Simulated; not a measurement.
For 1T (CdI2-type) PdTe2, PBE-D3(BJ) (PAW) gives:

| Quantity | Value |
|---|---|
| lattice parameter a | 4.048 Å |
| c axis length | 5.045 Å |

**Question.** What does HSE06 (PAW) give for the same quantities?

**Answer.** 
- lattice constant a: 4.062 Å (goes up by 0.3 %)
- lattice parameter c: 5.133 Å (goes up by 1.7 %)

Changes are worked out from the printed values.

Unless a cell is named, each level is at its own relaxed cell (PBE-D3(BJ) 23.86, HSE06 24.45 Å³/atom).

Caveats: the cell comes from a level without a dispersion term, which matters for the spacing of layers, chains or molecules (HSE06). The program's density-functional and Hartree–Fock values are scalar-relativistic unless marked +SOC, with PAW data made under PBE.
